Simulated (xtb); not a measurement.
xtb input (GFN2-xTB):

```bash
xtb mol.xyz --gfn 2 --sp --chrg -1 --uhf 1
```
mol.xyz:
```
3

Si     0.00223457    -0.00101284     0.09492492
H      0.00260731     1.28256971    -0.65129472
H     -0.03389125    -1.26838990    -0.67765412
```

From its output:

```
[ERROR] Program stopped due to fatal error
-3- Single point calculation terminated
-2- xtb_calculator_singlepoint: Electronic structure method terminated
-1- scf: Self consistent charge iterator did not converge
########################################################################
```

The run did not converge; its last values are not results.
